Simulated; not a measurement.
Molecule: SiH2S2Cl2, charge 0, multiplicity 1. SMILES: S[Si](Cl)(S)Cl
Structure (B3LYP-D3(BJ)/def2-TZVP minimum search):
```
Si
Cl 1 2.0503
Cl 1 2.0561 2 107.41
S 1 2.1199 2 105.31 3 -120.88
H 4 1.3459 1 93.50 2 179.38
S 1 2.1232 2 113.05 3 120.65
H 6 1.3457 1 94.50 2 -78.77
```
Charge 0, spin multiplicity 1.

B3LYP/6-31G* beside other levels, property by property. Set-up: dispersion terms only where a functional's name holds one; valence correlation only; six Cartesian d functions in 6-31G* and its kin unless marked 5d; spin-orbit terms left out; atomisation electronic, to ground-state atoms; 6-311+G** with 5d, 6d on Na to Ar; each state is the SCF solution reached for its charge and spin; non-relativistic; open shells spin-unrestricted. CBS marks a two-point X^-3 extrapolation of the correlation energy; Hartree-Fock from the larger set (for Q and 5 zeta extrapolated as (X+1)exp(-9√X)). [CCSD(T)-MP2]/basis is that difference in the basis named. Ab initio and DFT rows: single points at B3LYP-D3(BJ) geometries, with unscaled harmonic terms from B3LYP/6-31G* at its own minima, enthalpies of formation by atomisation with measured atoms. Levels can end on unlike triplets.

Coupled cluster is a level with limits of its own, used here on species with T1 under 0.025 (0.045 for open shells) and stable references: (a) RI-MP2/CBS(aug-cc-pV(T+d)Z,aug-cc-pV(Q+d)Z)+[CCSD(T)-MP2]/aug-cc-pV(T+d)Z; (b) CCSD(T)/CBS(aug-cc-pV(T+d)Z,aug-cc-pV(Q+d)Z); (c) CCSD(T)/CBS(cc-pV(T+d)Z,cc-pV(Q+d)Z); (d) CCSD(T)/CBS(cc-pV(Q+d)Z,cc-pV(5+d)Z).

| property | B3LYP/6-31G* | PBE/6-31G* | B3LYP/6-311+G** | MP2/6-31G* | to compare with |
|---|---|---|---|---|---|
| enthalpy of formation at 298 K (kcal/mol) | -70.5 | -94.4 | -69.7 | -42.6 | -115.6 coupled cluster (d) |
| S-Si bond dissociation enthalpy at 298 K, to [SH] (HS) + S[Si](Cl)Cl (kcal/mol) | 76.9 | 81.6 | 75.3 | 83.5 | 90.2 coupled cluster (b) |
| vertical triplet-singlet gap, E(triplet) - E(singlet) (eV) | 5.67 | 5.27 | 5.53 | 6.31 | 5.87 coupled cluster (a) |
| Cl-Si bond dissociation enthalpy at 298 K, to S[Si](S)Cl + Cl atom (kcal/mol) | 95.6 | 100.0 | 94.3 | 101.6 | 110.3 coupled cluster (c) |
| atomisation energy (kcal/mol) | 482.1 | 506.0 | 481.3 | 454.3 | 527.2 coupled cluster (d) |
| vertical ionisation energy to the doublet (eV) | 9.97 | 9.60 | 10.00 | 10.18 | 10.45 coupled cluster (a) |
| H-S bond dissociation enthalpy at 298 K, to [S][Si](S)(Cl)Cl + H atom (kcal/mol) | 82.8 | 80.9 | 84.4 | 76.8 | 90.4 coupled cluster (c) |

As the rows show:
- enthalpy of formation at 298 K: B3LYP/6-31G* lies 45.1 kcal/mol above coupled cluster.
- S-Si bond dissociation enthalpy at 298 K, to [SH] (HS) + S[Si](Cl)Cl: B3LYP/6-31G* lies 13.3 kcal/mol below coupled cluster.
- vertical triplet-singlet gap, E(triplet) - E(singlet): B3LYP/6-31G* lies 0.20 eV below coupled cluster.
- Cl-Si bond dissociation enthalpy at 298 K, to S[Si](S)Cl + Cl atom: B3LYP/6-31G* lies 14.7 kcal/mol below coupled cluster.
- atomisation energy: B3LYP/6-31G* lies 45.1 kcal/mol below coupled cluster.
- vertical ionisation energy to the doublet: B3LYP/6-31G* lies 0.48 eV below coupled cluster.
- H-S bond dissociation enthalpy at 298 K, to [S][Si](S)(Cl)Cl + H atom: B3LYP/6-31G* lies 7.6 kcal/mol below coupled cluster.

The properties are those with a value to compare with, at most eight drawn at random. No case is left out for the size of its miss. Left out are saddle points of the reference geometry, anions that the best level run finds unbound, excited spin states, species near biochemistry, 298 K rows of species without real B3LYP wavenumbers, cases with under five habitual levels, runs that failed or that the program found above a lower state of the same kind, table entries that another table contradicts, and a share of species set aside by lot.
